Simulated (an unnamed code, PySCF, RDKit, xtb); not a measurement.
**Solving CH2F, step by step**

Only the formula CH2F is given (odd number of electrons). Aim: find the structure of lowest free energy at 298.15 K, then its properties.

Plan: many cheap relaxations first (GFN2-xTB), then density-functional screening, relaxation at PBE0-D4/def2-TZVP, vibrations and a final energy. The numbers are computed, not measured.

**1. Possible bonding patterns**

A program enumerates the bonding patterns with one Lewis structure each (two rings at most, one unusual centre or charged pair), with their diastereomers. O–O, O–halogen and N–halogen bonds and N–N–N chains are not drawn. That gives 1 candidate.

```
label  SMILES     spin
 c892  [CH2]F  doublet
```

Candidates are built by distance geometry, with a force field where one applies, in up to four conformers (letters a to d). 10 starts with atoms placed at random are added, to find patterns that the rules miss.

**2. First filter: tight binding**

All 11 starts are relaxed the same way. One of them, c215 (atoms placed at random), in full:

start.xyz

```xyz
4
c215
C      0.644750    -0.763670     0.904390
F     -0.489320     0.044750     0.152730
H     -0.664510     0.401750     0.913440
H      0.198080    -0.640510    -0.382160
```

The run is started by

```bash
$ xtb start.xyz --gfn 2 --opt --uhf 1
```

The log of the run, cut to the lines that bear on the results:

```text
* xtb version 6.7.1
[...]
          :  # basis functions                  10          :
[...]
          :  # electrons                        13          :
[...]
          :  Hamiltonian                  GFN2-xTB          :
[...]
          :  net charge                          0          :
          :  unpaired electrons                  1          :
[...]
   *** convergence criteria satisfied after 11 iterations ***
[...]
   *** GEOMETRY OPTIMIZATION CONVERGED AFTER 18 ITERATIONS ***
[...]
   *** convergence criteria satisfied after 3 iterations ***
[...]
         ::                     SUMMARY                     ::
         :::::::::::::::::::::::::::::::::::::::::::::::::::::
         :: total energy              -7.618369032984 Eh    ::
         :: gradient norm              0.000350669001 Eh/a0 ::
         :: HOMO-LUMO gap              1.360928466855 eV    ::
         ::.................................................::
         :: SCC energy                -7.649587237555 Eh    ::
         :: -> isotropic ES            0.000507991339 Eh    ::
         :: -> anisotropic ES          0.000066279750 Eh    ::
         :: -> anisotropic XC          0.004338601718 Eh    ::
         :: -> dispersion             -0.000579858188 Eh    ::
         :: repulsion energy           0.031218204571 Eh    ::
         :: add. restraining           0.000000000000 Eh    ::
         :: total charge              -0.000000000000 e     ::
         :::::::::::::::::::::::::::::::::::::::::::::::::::::
[...]
         7        1.0000           -0.3106926              -8.4544 (HOMO)
         8                         -0.2606794              -7.0934 (LUMO)
[...]
     #   Z          covCN         q      C6AA      α(0)
     1   6 C        1.303    -0.247    45.434    11.390
     2   9 F        1.122    -0.245    11.700     4.042
     3   1 H        0.740     0.433     0.438     1.046
     4   1 H        0.920     0.059     2.212     2.326
[...]
     #   Z sym  total        # sym  WBO       # sym  WBO       # sym  WBO
 ---------------------------------------------------------------------------
     1   6 C    1.345 --     4 H    0.996     2 F    0.346
     2   9 F    1.156 --     3 H    0.810     1 C    0.346
     3   1 H    0.812 --     2 F    0.810
     4   1 H    0.997 --     1 C    0.996
 ---------------------------------------------------------------------------
[...]
molecular dipole:
                 x           y           z       tot (Debye)
 q only:       -0.562       0.600       0.510
   full:       -0.646       0.637       0.356       2.478
molecular quadrupole (traceless):
[...]
          | TOTAL ENERGY               -7.618369032984 Eh   |
          | GRADIENT NORM               0.000350669001 Eh/α |
          | HOMO-LUMO GAP               1.360928466855 eV   |
           -------------------------------------------------
[...]
```

**3. What the search left**

11 of the 11 relaxations converged; 9 ended on a minimum already found. 2 distinct structures remain:

```
label             start  SMILES after     spin  energy (kcal/mol)        note
 c091  random and drawn        [CH2]F  doublet                0.0            
 c215            random        F.[CH]  doublet              109.5  fell apart
```

GFN2-xTB has no spin polarisation, so it can't rank spin states and is rough for open shells.

**4. Screening with a density functional**

A choice of the minima (the low ones first, few conformers of a pattern, up to a cap) and the lowest that fell apart get a single point at r2SCAN-D4/def2-SVP on the tight-binding geometry, and one at HF/STO-3G for comparison. The first, c091:

input.yaml

```yaml
crystal:
  periodic: [false, false, false]
  atoms:
    - {symbol: C, position_ang: [-0.112649, 0.138813, 0.876758]}
    - {symbol: F, position_ang: [0.968287, -0.250193, 0.202668]}
    - {symbol: H, position_ang: [-0.701853, 0.897617, 0.404059]}
    - {symbol: H, position_ang: [-0.120745, -0.109087, 1.918415]}
basis:
  gaussian:
    orbitals: def2-SVP
hamiltonian:
  xc: r2scan
  dispersion: d4
magnetization:
  spin_polarized: true
  initial_magnetization: 1
scf:
  lower_state_search: off
```

The run is started by

```bash
$ dft run input.yaml --threads 1 --pin off --max-ram 2610MiB --events-out events.jsonl --progress --plain --runs-dir runs
```

The log of the run, cut to the lines that bear on the results:

```text
Warning: RAYON_NUM_THREADS=1 ignored (pool sized by the plan → 1); use --threads N
Functional definition: r2SCAN
  name "r2SCAN"
[...]
422 factors; their error is unknown
[...]
mean field -3779.49927699 eV, -138.8940365928 hartree, gradient 7.5e-6 eV, S^2 0.755305; 0 other end points of the search recorded, 0 dependent functions left out
reference -3779.49928263 eV, -138.8940368002 hartree; 9, 8 occupied and 29, 30 virtual orbitals, 422 factors
Total energy: -3779.50418021 eV, -138.8942167828 hartree
Checks for a lower state left out: stability, starts, cluster_reference, orbital_swaps, neighbouring_geometries, increment
```

Run time: 1.4 s. Hardware: 1 thread of Intel Xeon at 2.50GHz (Skylake/Cascade Lake), shared host.

Relative energies in kcal/mol, each column from its lowest structure that stays in one piece:

```
label  SMILES     spin  GFN2-xTB  HF/STO-3G  r2SCAN-D4/def2-SVP
 c091  [CH2]F  doublet       0.0        0.0                 0.0
 c215  F.[CH]  doublet     109.5      106.1                94.0
```

**5. Relaxing the best candidates**

1 candidate is relaxed at PBE0-D4/def2-TZVP (chosen among the lowest in one piece). The first, c091:

Edit input.yaml of step 4 so:

```diff
@@ -8,11 +8,5 @@
 basis:
-  gaussian:
-    orbitals: def2-SVP
-hamiltonian:
-  xc: r2scan
-  dispersion: d4
-magnetization:
-  spin_polarized: true
-  initial_magnetization: 1
-scf:
-  lower_state_search: off
+  gaussian: {orbitals: def2-TZVP}
+magnetization: {spin_polarized: true, initial_magnetization: 1}
+hamiltonian: {xc: pbe0, dispersion: d4}
+relax: {f_tol: 0.003}
```

The run is started by

```bash
$ dft run input.yaml --threads 1 --pin off --max-ram 2610MiB --events-out events.jsonl --progress --plain --runs-dir runs
```

The log of the run, cut to the lines that bear on the results:

```text
Warning: RAYON_NUM_THREADS=1 ignored (pool sized by the plan → 1); use --threads N
[...]
Functional definition: PBE0
  name "PBE0"
[...]
424 factors; their error is unknown
[...]
mean field -3782.02226555 eV, -138.9867547123 hartree, gradient 5.7e-5 eV, S^2 0.754541; 0 other end points of the search recorded, 0 dependent functions left out
[...]
reference -3782.02228457 eV, -138.9867554113 hartree; 9, 8 occupied and 65, 66 virtual orbitals, 424 factors
relax step   1: F+E_penalty+E_count = -3782.03922969 eV  Δ(F+E_penalty+E_count) = +0.000e0 eV  max|allowed force component| = 3.560e-1 eV/Å  Δτ_max = 0.0000 Å  (25 SCF iters, accepted)
[...]
relax step   4: F+E_penalty+E_count = -3782.04462236 eV  Δ(F+E_penalty+E_count) = -4.372e-5 eV  max|allowed force component| = 1.257e-2 eV/Å  Δτ_max = 0.0038 Å  (31 SCF iters, accepted)
[...]
relax step   5: F+E_penalty+E_count = -3782.04462941 eV  Δ(F+E_penalty+E_count) = -7.052e-6 eV  max|allowed force component| = 2.737e-3 eV/Å  Δτ_max = 0.0005 Å  (21 SCF iters, accepted)
424 factors; their error is unknown
mean field -3782.02765407 eV, -138.9869527366 hartree, gradient 9.6e-6 eV, S^2 0.754360; 1 other end points of the search recorded, 0 dependent functions left out
[...]
reference -3782.02767320 eV, -138.9869534396 hartree; 9, 8 occupied and 65, 66 virtual orbitals, 424 factors
Total energy: -3782.04464854 eV, -138.9875772719 hartree
Atom 0 at    -0.126337     0.113784     0.865249 Å, force     0.002737    -0.001479    -0.002045 eV/Å
Atom 1 at     0.972396    -0.244298     0.205279 Å, force    -0.001700     0.000527     0.000993 eV/Å
Atom 2 at    -0.698245     0.909045     0.405887 Å, force    -0.000153    -0.000150     0.001456 eV/Å
Atom 3 at    -0.114774    -0.101381     1.925486 Å, force    -0.000885     0.001102    -0.000405 eV/Å
Dipole moment:    -0.175699     0.133014     0.155906 e Å
```

Run time: 14 s. Hardware: 1 thread of Intel Xeon at 2.50GHz (Skylake/Cascade Lake), shared host.

Energy change by step (eV): 0.0000, -0.0048, -0.0053, -0.0054, -0.0054.

After the run. Bond lengths: C1–F2 1.331 Å, C1–H3 1.082 Å, C1–H4 1.082 Å. Angles: F2–C1–H3 115.1°, F2–C1–H4 115.1°, H3–C1–H4 124.6°.

**6. Ranking at PBE0-D4/def2-TZVP**

```
label     spin  r2SCAN-D4/def2-SVP (kcal/mol)  PBE0-D4/def2-TZVP, relaxed (kcal/mol)  time
 c091  doublet                            0.0                                    0.0  14 s
```

**7. Vibrations and thermal terms**

The lowest few in one piece go on as finalists. Harmonic vibrations at PBE0-D4/def2-TZVP test each finalist and give the zero-point energy and the thermal terms. The first, c091:

input.yaml

```yaml
crystal:
  periodic: [false, false, false]
  atoms:
    - {symbol: C, position_ang: [-0.126337, 0.113784, 0.865249]}
    - {symbol: F, position_ang: [0.972396, -0.244298, 0.205279]}
    - {symbol: H, position_ang: [-0.698245, 0.909045, 0.405887]}
    - {symbol: H, position_ang: [-0.114774, -0.101381, 1.925486]}
basis:
  gaussian:
    orbitals: def2-TZVP
total_charge: 0
magnetization:
  spin_polarized: true
  initial_magnetization: 1
hamiltonian:
  xc: pbe0
  dispersion: d4
scf:
  lower_state_search: off
phonons: {}
```

The run is started by

```bash
$ dft run input.yaml --threads 1 --pin off --max-ram 2610MiB --events-out events.jsonl --progress --plain --runs-dir runs
```

The log of the run, cut to the lines that bear on the results:

```text
Warning: RAYON_NUM_THREADS=1 ignored (pool sized by the plan → 1); use --threads N
[... 2 set-up lines as earlier in the session ...]
[...]
424 factors; their error is unknown
[...]
mean field -3782.02765407 eV, -138.9869527368 hartree, gradient 3.8e-6 eV, S^2 0.754360; 0 other end points of the search recorded, 0 dependent functions left out
[...]
reference -3782.02767320 eV, -138.9869534397 hartree; 9, 8 occupied and 65, 66 virtual orbitals, 424 factors
[...]
424 factors; their error is unknown
mean field -3782.02758194 eV, -138.9869500861 hartree, gradient 8.1e-7 eV, S^2 0.754371; 0 other end points of the search recorded, 0 dependent functions left out
[...]
reference -3782.02760105 eV, -138.9869507884 hartree; 9, 8 occupied and 65, 66 virtual orbitals, 424 factors
[...]
424 factors; their error is unknown
[...]
424 factors; their error is unknown
mean field -3782.02761811 eV, -138.9869514150 hartree, gradient 1.9e-6 eV, S^2 0.754366; 0 other end points of the search recorded, 0 dependent functions left out
[...]
reference -3782.02763724 eV, -138.9869521180 hartree; 9, 8 occupied and 65, 66 virtual orbitals, 424 factors
Total energy: -3782.04464854 eV, -138.9875772720 hartree
Atom 0 at    -0.126337     0.113784     0.865249 Å, force     0.002752    -0.001486    -0.002045 eV/Å
Atom 1 at     0.972396    -0.244298     0.205279 Å, force    -0.001707     0.000526     0.001005 eV/Å
Atom 2 at    -0.698245     0.909045     0.405887 Å, force    -0.000162    -0.000144     0.001459 eV/Å
Atom 3 at    -0.114774    -0.101381     1.925486 Å, force    -0.000883     0.001104    -0.000419 eV/Å
Dipole moment:    -0.175699     0.133014     0.155907 e Å
Vibrations: 514.61 1174.38 1217.21 1469.75 3147.62 3304.46 cm⁻¹, zero-point energy 0.671252 eV
Checks for a lower state left out: stability, starts, cluster_reference, orbital_swaps, neighbouring_geometries, increment
```

Run time: 23 s. Hardware: 1 thread of Intel Xeon at 2.50GHz (Skylake/Cascade Lake), shared host.

**8. Thermal terms of the finalists**

At 298.15 K and 1 atm, ideal gas, rigid rotor and harmonic oscillator:

```
label  SMILES     spin  point group  lowest mode (cm⁻¹)  zero-point (kcal/mol)  G − E (kcal/mol)
 c091  [CH2]F  doublet           Cs                 515                   15.5               1.2
```

**9. Last filter: a higher level**

Single points at CCSD(T)/def2-TZVPP on the refined geometries decide the order.

c091, CCSD(T)/def2-TZVPP:

input.yaml

```yaml
basis:
  gaussian:
    orbitals: def2-TZVPP
crystal:
  periodic: [false, false, false]
  atoms:
    - {symbol: C, position_ang: [-0.126337, 0.113784, 0.865249]}
    - {symbol: F, position_ang: [0.972396, -0.244298, 0.205279]}
    - {symbol: H, position_ang: [-0.698245, 0.909045, 0.405887]}
    - {symbol: H, position_ang: [-0.114774, -0.101381, 1.925486]}
magnetization:
  spin_polarized: true
  initial_magnetization: 1
correlation:
  method: ccsd_t
  frozen_orbitals: {C: 1, H: 0, F: 1}
scf:
  omitted_lower_state_checks: [cluster_reference]
```

The run is started by

```bash
$ dft run input.yaml --threads 1 --pin off --max-ram 2610MiB --events-out events.jsonl --progress --plain --runs-dir runs
```

The log of the run, cut to the lines that bear on the results:

```text
Warning: RAYON_NUM_THREADS=1 ignored (pool sized by the plan → 1); use --threads N
Functional definition: HF
  name "HF"
[...]
556 factors; integrals over basis functions are off by at most 8.1e-4 eV
[...]
mean field -3767.93010855 eV, -138.4688774946 hartree, gradient 2.6e-6 eV, S^2 0.761456; 0 other end points of the search recorded, 0 dependent functions left out
2 core orbitals not correlated: weight in the atoms' cores, before any rotation towards them, 1.000 or more for the frozen orbitals, at most 0.000 for the correlated occupied ones
reference -3767.93010855 eV, -138.4688774946 hartree; 7, 6 occupied and 81, 82 virtual orbitals, 556 factors
second order -10.76360908 eV of doubles, -0.00000000 eV of singles
cycle   1  -10.90560295 eV  change   -1.4e-1 eV  update   6.7e-2
[...]
cycle  10  -11.21227265 eV  change    1.4e-5 eV  update   1.0e-5
perturbative correction -0.33004210 eV, -0.0121288234 hartree
Total energy: -3779.47242330 eV, -138.8930497378 hartree
Checks for a lower state left out: cluster_reference
```

It took 10 s on 1 thread of Intel Xeon at 2.50GHz (Skylake/Cascade Lake), shared host.

**10. Putting it together**

Energies in kcal/mol from c091; G adds the thermal terms to the CCSD(T)/def2-TZVPP energy. The columns left of the relaxed level are at the tight-binding geometries.

```
label  SMILES     spin  GFN2-xTB  HF/STO-3G  r2SCAN-D4/def2-SVP  PBE0-D4/def2-TZVP  HF/def2-TZVPP  MP2/def2-TZVPP  CCSD(T)/def2-TZVPP    G  share at equilibrium     T1
 c091  [CH2]F  doublet       0.0        0.0                 0.0                0.0            0.0             0.0                 0.0  0.0               100.0 %  0.015
```

Lowest found: c091, `[CH2]F`, a doublet of point group Cs. Bond lengths: C1–F2 1.331 Å, C1–H3 1.082 Å, C1–H4 1.082 Å. Angles: F2–C1–H3 115.1°, F2–C1–H4 115.1°, H3–C1–H4 124.6°.

```xyz
4

C    -0.1263    0.1138    0.8652
F     0.9724   -0.2443    0.2053
H    -0.6982    0.9090    0.4059
H    -0.1148   -0.1014    1.9255
```

**11. Density, orbitals and dipole (PBE0/def2-TZVPD)**

input.yaml

```yaml
crystal:
  periodic: [false, false, false]
  atoms:
    - {symbol: C, position_ang: [-0.126337, 0.113784, 0.865249]}
    - {symbol: F, position_ang: [0.972396, -0.244298, 0.205279]}
    - {symbol: H, position_ang: [-0.698245, 0.909045, 0.405887]}
    - {symbol: H, position_ang: [-0.114774, -0.101381, 1.925486]}
basis:
  gaussian: {orbitals: def2-TZVPD}
output: {forces: true, orbitals: {seedname: orbitals}}
magnetization: {spin_polarized: true, initial_magnetization: 1}
hamiltonian: {xc: pbe0}
```

The run is started by

```bash
$ dft run input.yaml --threads 1 --pin off --max-ram 2610MiB --events-out events.jsonl --progress --plain --runs-dir runs
```

The log of the run, cut to the lines that bear on the results:

```text
Warning: RAYON_NUM_THREADS=1 ignored (pool sized by the plan → 1); use --threads N
[... 2 set-up lines as earlier in the session ...]
[...]
473 factors; their error is unknown
[...]
mean field -3782.06490001 eV, -138.9883214997 hartree, gradient 1.4e-5 eV, S^2 0.754386; 0 other end points of the search recorded, 0 dependent functions left out
[...]
reference -3782.06492909 eV, -138.9883225684 hartree; 9, 8 occupied and 86, 87 virtual orbitals, 473 factors
Total energy: -3782.06492909 eV, -138.9883225684 hartree
Atom 0 at    -0.126337     0.113784     0.865249 Å, force    -0.013418     0.013770     0.014308 eV/Å
Atom 1 at     0.972396    -0.244298     0.205279 Å, force     0.015131    -0.007087    -0.010522 eV/Å
Atom 2 at    -0.698245     0.909045     0.405887 Å, force    -0.000693    -0.003625    -0.001467 eV/Å
Atom 3 at    -0.114774    -0.101381     1.925486 Å, force    -0.001020    -0.003058    -0.002319 eV/Å
Dipole moment:    -0.171461     0.130148     0.152374 e Å
```

Wall time 3.6 s (1 thread of Intel Xeon at 2.50GHz (Skylake/Cascade Lake), shared host).

**12. Frequencies after a tight-binding relaxation (GFN2-xTB)**

start.xyz

```xyz
4
c091
C     -0.126337     0.113784     0.865249
F      0.972396    -0.244298     0.205279
H     -0.698245     0.909045     0.405887
H     -0.114774    -0.101381     1.925486
```

The run is started by

```bash
$ xtb start.xyz --gfn 2 --ohess tight --uhf 1
```

The log of the run, cut to the lines that bear on the results:

```text
* xtb version 6.7.1
[...]
          :  # basis functions                  10          :
[...]
          :  # electrons                        13          :
[...]
          :  Hamiltonian                  GFN2-xTB          :
[...]
          :  net charge                          0          :
          :  unpaired electrons                  1          :
[...]
   *** convergence criteria satisfied after 9 iterations ***
[...]
   *** GEOMETRY OPTIMIZATION CONVERGED AFTER 5 ITERATIONS ***
[...]
   *** convergence criteria satisfied after 3 iterations ***
[...]
         ::                     SUMMARY                     ::
         :::::::::::::::::::::::::::::::::::::::::::::::::::::
         :: total energy              -7.792799987572 Eh    ::
         :: gradient norm              0.000030206335 Eh/a0 ::
         :: HOMO-LUMO gap             11.560888105196 eV    ::
         ::.................................................::
         :: SCC energy                -7.842949528977 Eh    ::
         :: -> isotropic ES            0.006825429661 Eh    ::
         :: -> anisotropic ES          0.000113610516 Eh    ::
         :: -> anisotropic XC          0.000295175958 Eh    ::
         :: -> dispersion             -0.000583486826 Eh    ::
         :: repulsion energy           0.050149541405 Eh    ::
         :: add. restraining           0.000000000000 Eh    ::
         :: total charge               0.000000000000 e     ::
         :::::::::::::::::::::::::::::::::::::::::::::::::::::
[...]
         7        1.0000           -0.3421306              -9.3098 (HOMO)
         8                          0.0827242               2.2510 (LUMO)
[...]
     #   Z          covCN         q      C6AA      α(0)
     1   6 C        2.637     0.030    27.312     8.549
     2   9 F        0.784    -0.164    10.871     3.895
     3   1 H        0.926     0.067     2.120     2.277
     4   1 H        0.926     0.067     2.120     2.277
[...]
molecular dipole:
                 x           y           z       tot (Debye)
 q only:       -0.411       0.185       0.281
   full:       -0.431       0.259       0.337       1.539
molecular quadrupole (traceless):
[...]
          | TOTAL ENERGY               -7.792799987572 Eh   |
          | TOTAL ENTHALPY             -7.765274916370 Eh   |
          | TOTAL FREE ENERGY          -7.791722553654 Eh   |
          | GRADIENT NORM               0.000030199943 Eh/α |
[...]
```

**13. Electronic excitations (TD-PBE0/def2-SVPD)**

input.xyz

```xyz
4

C     -0.126337     0.113784     0.865249
F      0.972396    -0.244298     0.205279
H     -0.698245     0.909045     0.405887
H     -0.114774    -0.101381     1.925486
```

run.py

```python
from pyscf import gto, dft, tdscf

molecule = gto.M(
    atom='input.xyz',
    basis='def2-svpd',
    spin=1,
    max_memory=1860,
    verbose=3,
    charge=0,
)

myscf = dft.UKS(molecule, xc='pbe0')
myscf = myscf.density_fit(auxbasis='def2-universal-jkfit')
myscf.grids.level = 2
myscf.max_cycle = 100
myscf.kernel()
if not myscf.converged:
    myscf = myscf.newton().run(myscf.mo_coeff, myscf.mo_occ)

e_tot = myscf.e_tot
print('E = %.10f Eh' % e_tot)

td = tdscf.TDA(myscf)
td.nstates = 5
td.kernel()
td.analyze()
roots = td.e * 27.211386
osc = td.oscillator_strength()
print('state   eV      nm      f')
for i, (w, f) in enumerate(zip(roots, osc), 1):
    print('%3d %9.4f %8.1f %9.5f' % (i, w, 1239.842 / w, f))
```

The run is started by

```bash
$ OMP_NUM_THREADS=1 python run.py
```

The log of the run:

```text
WARN: HOMO -0.161228564119159 >= LUMO -0.161228564119159

converged SCF energy = -138.830496619343  <S^2> = 0.75408136  2S+1 = 2.0040772
E = -138.8304966193 Eh
Excitation energies (eV)
[5.85594272 6.50836356 6.52157536 7.72788801 8.42583779]

** Excitation energies and oscillator strengths **
state   eV      nm      f
  1    5.8559    211.7   0.02225
  2    6.5084    190.5   0.00013
  3    6.5216    190.1   0.00074
  4    7.7279    160.4   0.00328
  5    8.4258    147.1   0.02238
```

The roots found:

```
excited state  energy (eV)  strength
            1        5.856    0.0222
            2        6.508    0.0001
            3        6.522    0.0007
            4        7.728    0.0033
            5        8.426    0.0224
```

[end of part 1 of 2]
